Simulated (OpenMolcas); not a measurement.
# One shape, several levels: SiH3 (SMILES [SiH3])

Wanted: a comparison of 3 runs (UB3LYP/3-21G, USVWN5/3-21G, ROMP2/3-21G) of SiH3. 

The results are computed with OpenMolcas 26.06.

### Step 1. The molecule

SiH3 has 4 atoms, charge 0, and is taken as a doublet. As SMILES, `[SiH3]`. The Si1–H4 distance was set to 2.229 Å, away from the relaxed value. At this shape the atoms don't form one bonded unit as the SMILES string has it.

Bond lengths: Si1–H2 1.486 Å, Si1–H3 1.486 Å. Angles: H2–Si1–H3 111.2°. A long bond or contact: Si1–H4 2.229 Å.

### Step 2. The energy at UB3LYP/3-21G (run 1)

run.input reads:

```
&gateway
  baslib = $CurrDir
  coord
  4
  bohr
  Si     1.42700212    -0.79745309     0.49883101
  H      1.92847874     0.51061534     2.93266597
  H      0.44846413    -3.39535408     0.92243201
  H     -1.18842986     1.44233346    -1.92750175
  basis = 3-21G
  group = NoSym

&seward
  gridinput
  Grid=UltraFine
  End of Grid

&scf
  uhf
  spin = 2
  ksdft = B3LYP
  thresholds = 1e-10 1e-07 1e-07 1e-05
  prorbitals = 1 1
```

The basis set 3-21G is read from a file made from the Basis Set Exchange's data (not shown).

Run with:

```bash
export MOLCAS_MEM=1860
pymolcas run.input > run.log
```

Log:

```text
--- Start Module: gateway ---
[...]
--- Stop Module: gateway /rc=_RC_ALL_IS_WELL_ ---
--- Start Module: seward ---
[...]
      Basis functions           19
--- Stop Module: seward /rc=_RC_ALL_IS_WELL_ ---
--- Start Module: scf ---
[...]
       Convergence after  13 Iterations
[...]
::    Total KS-DFT energy                            -289.6375057750
[...]
      Total spin, S                                     0.5009429816
[...]
      Total electronic charge=   17.000000
      Total            charge=   -0.000000
[...]
      Dipole Moment (debye):
      Origin of the operator (angstrom)=    0.7019   -0.4057    0.2714
                   X=  4.9707E-01               Y= -5.4770E-01               Z=  6.9820E-01           Total=  1.0171E+00
      Quadrupole Moment (debye*angstrom):
[...]
--- Stop Module: scf /rc=_RC_ALL_IS_WELL_ ---
[...]
```

It took 4.8 s on 1 thread of Arm Neoverse V2, shared host; peak memory 0.37 GiB.

### Step 3. The energy at USVWN5/3-21G (run 2)

run.inp reads:

```
* H3Si Kohn-Sham DFT

&gateway
  baslib
  $CurrDir
  coord
  4
  bohr
  Si     1.42700212    -0.79745309     0.49883101
  H      1.92847874     0.51061534     2.93266597
  H      0.44846413    -3.39535408     0.92243201
  H     -1.18842986     1.44233346    -1.92750175
  basis
  3-21G
  group
  NoSym

&seward
  gridinput
  Grid=UltraFine
  End of Grid

&scf
  uhf
  spin
  2
  ksdft
  SVWN5
  thresholds
  1e-10 1e-07 1e-07 1e-05
  prorbitals
  1 1
```

The basis set 3-21G is read from a file made from the Basis Set Exchange's data (not shown).

Run with:

```bash
export MOLCAS_MEM=1860
pymolcas run.inp > run.log
```

Log:

```text
--- Start Module: gateway ---
[...]
--- Stop Module: gateway /rc=_RC_ALL_IS_WELL_ ---
--- Start Module: seward ---
[...]
      Basis functions           19
--- Stop Module: seward /rc=_RC_ALL_IS_WELL_ ---
--- Start Module: scf ---
[...]
       Convergence after  13 Iterations
[...]
::    Total KS-DFT energy                            -288.4203271492
[...]
      Total spin, S                                     0.5005078834
[...]
      Total electronic charge=   17.000000
      Total            charge=   -0.000000
[...]
      Dipole Moment (debye):
      Origin of the operator (angstrom)=    0.7019   -0.4057    0.2714
                   X=  2.3259E-01               Y= -4.2108E-01               Z=  6.4692E-01           Total=  8.0617E-01
      Quadrupole Moment (debye*angstrom):
[...]
--- Stop Module: scf /rc=_RC_ALL_IS_WELL_ ---
[...]
```

It took 3.6 s on 1 thread of Arm Neoverse V2, shared host; peak memory 0.37 GiB.

### Step 4. A single-point energy at ROMP2/3-21G (run 3)

run.input reads:

```
&GATEWAY
BASLIB
$CurrDir
COORD
4
bohr
Si     1.42700212    -0.79745309     0.49883101
H      1.92847874     0.51061534     2.93266597
H      0.44846413    -3.39535408     0.92243201
H     -1.18842986     1.44233346    -1.92750175
BASIS
3-21G
GROUP
NoSym
&SEWARD
&SCF
UHF
SPIN
2
THRESHOLDS
1e-10 1e-07 1e-07 1e-05
PRORBITALS
1 1
&RASSCF
FILEORB
$Project.UnaOrb
SPIN
2
NACTEL
1 0 0
INACTIVE
8
RAS2
1
OUTORBITALS
Canonical
ORBLISTING
Nothing
&CASPT2
IPEA
0.0
FROZEN
5
```

The basis set 3-21G is read from a file made from the Basis Set Exchange's data (not shown).

Run with:

```bash
export MOLCAS_MEM=1860
pymolcas run.input > run.log
```

Log:

```text
--- Start Module: gateway ---
[...]
--- Stop Module: gateway /rc=_RC_ALL_IS_WELL_ ---
[...]
      Basis functions           19
[...]
       Convergence after  20 Iterations
[...]
::    Total SCF energy                               -289.0049340312
[...]
      Total spin, S                                     0.5012474499
[...]
--- Start Module: rasscf ---
[...]
      Number of active orbitals                  1
[...]
      Spin quantum number                      0.5
[...]
      Active orbitals                            1
[...]
      Number of CSFs                             1
[...]
      Number of root(s) required                 1
[...]
      Convergence after  7 iterations
[...]
      printout of CI-coefficients larger than  0.05 for root  1
      energy=    -289.004363
      conf/sym  1     Coeff  Weight
             1  u   1.00000 1.00000
      Natural orbitals and occupation numbers for root  1
      sym 1:   1.000000
      ************************************************************************************************************************
      *                                                    Final results                                                     *
[...]
::    RASSCF root number  1 Total energy:   -289.00436346
[...]
      Total electronic charge=   17.000000
      Total            charge=   -0.000000
[...]
      Dipole Moment (debye):
      Origin of the operator (angstrom)=    0.7019   -0.4057    0.2714
                   X=  8.9936E-01               Y= -6.5429E-01               Z=  6.0913E-01           Total=  1.2681E+00
      Quadrupole Moment (debye*angstrom):
[...]
--- Stop Module: rasscf /rc=_RC_ALL_IS_WELL_ ---
--- Start Module: caspt2 ---
[...]
 ###    WARNING: User changed nr of frozen orbitals.                         ###
 ###############################################################################
[...]
      E2 (Variational):          -0.0598150647
      Total energy:            -289.0641785282
[...]
      Reference weight:           0.96116
[...]
::    CASPT2 Root  1     Total energy:   -289.06417853
[...]
--- Stop Module: caspt2 /rc=_RC_ALL_IS_WELL_ ---
[...]
```

Wall time 2.2 s (1 thread of Arm Neoverse V2, shared host); peak memory 0.37 GiB.

### Step 5. All runs side by side

```tsv
run	level	integration grid	frozen core orbitals	energy (Eh)	dipole moment (D)	HOMO energy (eV)	LUMO energy (eV)	wall time
1	UB3LYP/3-21G	UltraFine	–	-289.637506	1.02	-6.28	-3.39	4.8 s
2	USVWN5/3-21G	UltraFine	–	-288.420327	0.81	-5.38	-4.18	3.6 s
3	ROMP2/3-21G	–	5	-289.064179	–	–	–	2.2 s
```

### Step 6. Results

```
           quantity          value
run 3: total energy  -289.06418 Eh
```

Totals of different functionals can't be ranked against each other. All runs together took 11 s, the longest 4.8 s.
